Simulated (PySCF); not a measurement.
C3H6O, SMILES CC(C)=O. Heavy atoms are numbered as in [CH3:1][C:2]([CH3:3])=[O:4]. Hydrogens are named by the atom that carries them.

The structure is a stationary point at PBE0-D3(BJ)/def2-SVP.

All values below come from B3LYP/def2-TZVP in PySCF.

ESP charges are fitted to the potential on shells at 1.4 to 2.0 van der Waals radii. Atomic charges (e), one atom of each kind:

| atom | Löwdin | ESP fit | Mulliken | meta-Löwdin | IAO |
|---|---|---|---|---|---|
| C1 (CH3) | -0.27 | -0.66 | -0.32 | -0.38 | -0.46 |
| C2 | -0.39 | 0.85 | 0.20 | 0.40 | 0.41 |
| O4 | 0.13 | -0.55 | -0.28 | -0.42 | -0.42 |
| H on C1 | 0.13 | 0.17 | 0.12 | 0.13 | 0.15 |

Question: Give the Mayer and Wiberg (Löwdin basis) orders of the bonds. (Estimate from the structure and the level; the computed values follow.)

Answer: 
```
bond   Mayer  Wiberg
-----  -----  ------
C1–C2   0.95    1.26
C2–C3   0.95    1.26
C2–O4   2.14    2.67
```
